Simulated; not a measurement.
A set of related cells and their volume per atom.

Cell A: Zn (hcp, P6₃/mmc), 2 atoms in the cell, k-point mesh 30×30×12 on the run's own vectors.
```
Zn
1.0
    2.64692     0.00000     0.00000
   -1.32346     2.29230     0.00000
    0.00000     0.00000     5.02271
Zn
2
Cartesian
  0.00000   1.52820   3.76703
  1.32346   0.76410   1.25568
```

Cell B: Zn (diamond, Fd-3m), 2 atoms in the cell; this is a structure built by hand that this text hasn't matched to a measured one, k-point mesh 18×18×18 on the run's own vectors.
```yaml
crystal:
  lattice:
    - [0.00000, 2.91189, 2.91189]
    - [2.91189, 0.00000, 2.91189]
    - [2.91189, 2.91189, 0.00000]
  atoms:
    - { symbol: Zn, position: [0.00000, 0.00000, 0.00000] }
    - { symbol: Zn, position: [0.25000, 0.25000, 0.25000] }
```

Computed with an electronic-structure code (plane waves, PAW), the program's default PAW set. Each column's cells are at rest at that level. Cells are local rest points, mostly with their start's symmetry. The meshes named are those of the closing points.

Values (Å³):

```tsv
system	PBE	r2SCAN (own geometry)
A	15.24	14.44
B	24.69	23.04
```

With PBE the value of B exceeds that of A by 9.45 Å³. With r2SCAN (own geometry) the value of B exceeds that of A by 8.6 Å³.

The program is a first-principles code.
